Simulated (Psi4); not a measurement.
**C2H5B (SMILES BC=C): CAM-B3LYP/jun-cc-pVTZ (density fitting)**

Aim: the electrostatic solvation energy at fixed shape (IEF-PCM, dichloromethane) of C2H5B at CAM-B3LYP/jun-cc-pVTZ (density fitting), from 2 runs. 

The calculation is run with Psi4 1.11.

2 further runs of the same task are left out: 2 set aside as unsound or not needed.

**1. Starting point**

C2H5B has 8 atoms, charge 0, and is taken as a singlet. SMILES: `BC=C`. The shape is that of a PBE0-D4/def2-TZVP optimisation.

Bond lengths: B1–C2 1.534 Å, C2–C3 1.339 Å, B1–H4 1.199 Å, B1–H5 1.197 Å, C2–H6 1.089 Å, C3–H7 1.086 Å, C3–H8 1.087 Å. Angles: B1–C2–C3 120.5°, B1–C2–H6 121.7°, C3–C2–H6 117.7°, C2–B1–H4 118.7°, C2–B1–H5 122.0°, C2–C3–H7 120.6°, C2–C3–H8 123.0°, H4–B1–H5 119.3°, H7–C3–H8 116.4°.

**2. The energy at CAM-B3LYP/jun-cc-pVTZ (density fitting)**

Input file input.in:

```
memory 1600 MB

molecule geom {
  B     -0.619200     0.876300    -0.693900
  C      0.322000     0.273500     0.357500
  C      0.459500    -1.054300     0.465500
  H     -1.226400     0.135900    -1.414800
  H     -0.762800     2.058300    -0.813400
  H      0.897400     0.899500     1.037300
  H     -0.092700    -1.722500    -0.189400
  H      1.114300    -1.523800     1.195500
  symmetry c1
  no_reorient
  no_com
}

set {
  reference rks
  scf_type df
}

E, wfn = energy('cam-b3lyp/jun-cc-pVTZ', return_wfn=True)
print_variables()
```

The run is started by

```
$ psi4 -i input.in -o input.out -n 1
```

input.out:

```text
[...]
  Running in c1 symmetry.
[...]
  Nuclear repulsion =   58.087442208705703
[...]
  Multiplicity = 1
[...]
  Nalpha       = 11
  Nbeta        = 11
[...]
    Number of basis functions: 187
[...]
   @DF-RKS iter   1:  -103.77075975572934   -6.90949e-01   3.47668e-03 DIIS/ADIIS
[...]
   @DF-RKS iter   8:  -103.99029940057352   -5.03589e-08   3.74004e-07 DIIS
[...]
    Orbital Energies [Eh]
    ---------------------
    Doubly Occupied:
       1A    -10.274152     2A    -10.239239     3A     -6.817262
       4A     -0.857981     5A     -0.669085     6A     -0.578858
       7A     -0.526767     8A     -0.472798     9A     -0.396967
      10A     -0.392635    11A     -0.360347
[...]
  @DF-RKS Final Energy:  -103.99029940057352
   => Energetics <=
    Nuclear Repulsion Energy =             58.0874422087057027
    One-Electron Energy =                -252.8752651152744875
    Two-Electron Energy =                 102.7250065164716943
    DFT Exchange-Correlation Energy =     -11.9274830104764398
    Empirical Dispersion Energy =           0.0000000000000000
    VV10 Nonlocal Energy =                  0.0000000000000000
    Total Energy =                       -103.9902994005735195
[...]
 Multipole Moments:
 ------------------------------------------------------------------------------------
     Multipole            Electronic (a.u.)      Nuclear  (a.u.)        Total (a.u.)
 ------------------------------------------------------------------------------------
 L = 1.  Multiply by 2.5417464519 to convert [e a0] to [Debye]
 Dipole X            :         -2.6296746            2.8776749            0.2480003
 Dipole Y            :          0.5202509           -0.8615261           -0.3412752
 Dipole Z            :         -2.1553963            2.4258414            0.2704451
 Magnitude           :                                                    0.5011123
[...]
```

It took 11 s on 1 thread of AMD EPYC 9R45 (Zen 5), shared host; peak memory 0.99 GiB.

**3. A single-point energy at CAM-B3LYP/jun-cc-pVTZ (density fitting, IEF-PCM dichloromethane)**

Input file c2h5b.sdf:

```

     RDKit          3D

  8  7  0  0  0  0  0  0  0  0999 V2000
   -0.6192    0.8763   -0.6939 B   0  0  0  0  0  0  0  0  0  0  0  0
    0.3220    0.2735    0.3575 C   0  0  0  0  0  0  0  0  0  0  0  0
    0.4595   -1.0543    0.4655 C   0  0  0  0  0  0  0  0  0  0  0  0
   -1.2264    0.1359   -1.4148 H   0  0  0  0  0  0  0  0  0  0  0  0
   -0.7628    2.0583   -0.8134 H   0  0  0  0  0  0  0  0  0  0  0  0
    0.8974    0.8995    1.0373 H   0  0  0  0  0  0  0  0  0  0  0  0
   -0.0927   -1.7225   -0.1894 H   0  0  0  0  0  0  0  0  0  0  0  0
    1.1143   -1.5238    1.1955 H   0  0  0  0  0  0  0  0  0  0  0  0
  2  1  1  0
  3  2  2  0
  4  1  1  0
  5  1  1  0
  6  2  1  0
  7  3  1  0
  8  3  1  0
M  END
$$$$
```

Input file run.py:

```python
import psi4
from rdkit import Chem

psi4.set_memory('1600 MB')
psi4.set_num_threads(1)
psi4.core.set_output_file('psi4.out', False)

rd = Chem.SDMolSupplier('c2h5b.sdf', removeHs=False, sanitize=False)[0]
xyz = rd.GetConformer().GetPositions()
atoms = '\n'.join(f'{a.GetSymbol()} {x:.4f} {y:.4f} {z:.4f}' for a, (x, y, z) in zip(rd.GetAtoms(), xyz))
geom = psi4.geometry('0 1\n' + atoms + '\nsymmetry c1\nno_reorient\nno_com')

psi4.set_options({
    'scf_type': 'df',
    'pcm': True,
})
psi4.pcm_helper("""
  Units = Angstrom
  Medium {
    SolverType = IEFPCM
    Solvent = Methylenechloride
  }
  Cavity {
    Type = GePol
    RadiiSet = UFF
    Scaling = False
    Area = 0.3
    Mode = Implicit
  }
""")

E = psi4.energy("cam-b3lyp/jun-cc-pVTZ", molecule=geom)
print('E =', round(E, 9))
for k, v in sorted(psi4.core.scalar_variables().items()):
    print(f'{k:45s} {v:18.10f}')
```

The run is started by

```
$ python run.py
```

psi4.out:

```text
[...]
  Running in c1 symmetry.
[...]
  Nuclear repulsion =   58.087442208705703
[...]
  Multiplicity = 1
[...]
  Nalpha       = 11
  Nbeta        = 11
[...]
    Number of basis functions: 187
[...]
   @DF-RKS iter   1:  -103.78135652900706   -6.99315e-01   3.40796e-03 DIIS/ADIIS
[...]
   @DF-RKS iter   8:  -103.99181102832254   -6.34608e-08   4.03962e-07 DIIS
[...]
    Orbital Energies [Eh]
    ---------------------
    Doubly Occupied:
       1A    -10.269135     2A    -10.235174     3A     -6.817631
       4A     -0.853833     5A     -0.664341     6A     -0.576182
       7A     -0.523072     8A     -0.469228     9A     -0.396053
      10A     -0.391625    11A     -0.357248
[...]
  @DF-RKS Final Energy:  -103.99181102832254
   => Energetics <=
    Nuclear Repulsion Energy =             58.0874422087057027
    One-Electron Energy =                -252.8804297181920901
    Two-Electron Energy =                 102.7303999429843770
    DFT Exchange-Correlation Energy =     -11.9275367600294455
    Empirical Dispersion Energy =           0.0000000000000000
    VV10 Nonlocal Energy =                  0.0000000000000000
    PCM Polarization Energy =              -0.0016867017910956
    Total Energy =                       -103.9918110283225445
[...]
 Multipole Moments:
 ------------------------------------------------------------------------------------
     Multipole            Electronic (a.u.)      Nuclear  (a.u.)        Total (a.u.)
 ------------------------------------------------------------------------------------
 L = 1.  Multiply by 2.5417464519 to convert [e a0] to [Debye]
 Dipole X            :         -2.5748149            2.8776749            0.3028600
 Dipole Y            :          0.4323126           -0.8615261           -0.4292135
 Dipole Z            :         -2.0960143            2.4258414            0.3298271
 Magnitude           :                                                    0.6202696
[...]
```

The script printed:

```text
E = -103.991811028
CURRENT ENERGY                                   -103.9918110283
CURRENT REFERENCE ENERGY                         -103.9918110283
DD SOLVATION ENERGY                                 0.0000000000
DFT FUNCTIONAL TOTAL ENERGY                      -103.9901243265
DFT TOTAL ENERGY                                 -103.9901243265
DFT VV10 ENERGY                                     0.0000000000
DFT XC ENERGY                                     -11.9275367600
GRID ELECTRONS ALPHA                               11.0000006684
GRID ELECTRONS BETA                                11.0000006684
GRID ELECTRONS TOTAL                               22.0000013369
NUCLEAR REPULSION ENERGY                           58.0874422087
ONE-ELECTRON ENERGY                              -252.8804297182
PCM POLARIZATION ENERGY                            -0.0016867018
PE ENERGY                                           0.0000000000
SCF ITERATION ENERGY                             -103.9918110283
SCF ITERATIONS                                      8.0000000000
SCF TOTAL ENERGY                                 -103.9918110283
TWO-ELECTRON ENERGY                               102.7303999430
XC GRID RADIAL POINTS                              75.0000000000
XC GRID SPHERICAL POINTS                          302.0000000000
XC GRID TOTAL POINTS                           174577.0000000000
```

Run time: 16 s. Hardware: 1 thread of AMD EPYC 9R45 (Zen 5), shared host; peak memory 1 GiB.

**4. Outcome**

At CAM-B3LYP/jun-cc-pVTZ (density fitting):

| quantity | value |
| --- | --- |
| gas phase: total energy | -103.99030 Eh |
| gas phase: dipole moment | 1.27 D |
| gas phase: HOMO energy | -9.81 eV |
| gas phase: LUMO energy | -1.01 eV |
| gas phase: HOMO–LUMO gap | 8.80 eV |
| IEF-PCM, dichloromethane: total energy | -103.99181 Eh |
| IEF-PCM, dichloromethane: dipole moment | 1.58 D |
| IEF-PCM, dichloromethane: HOMO energy | -9.72 eV |
| IEF-PCM, dichloromethane: LUMO energy | -0.94 eV |
| IEF-PCM, dichloromethane: HOMO–LUMO gap | 8.78 eV |
| IEF-PCM, dichloromethane: solvent term in the energy | -4.4 kJ/mol |
| energy change from gas to solvent at fixed shape | -0.041 eV |

The solvent model (IEF-PCM, dichloromethane) lowers the energy by 0.04 eV (−0.9 kcal/mol) at the same shape. It holds the electrostatic part alone, without cavity or dispersion terms.
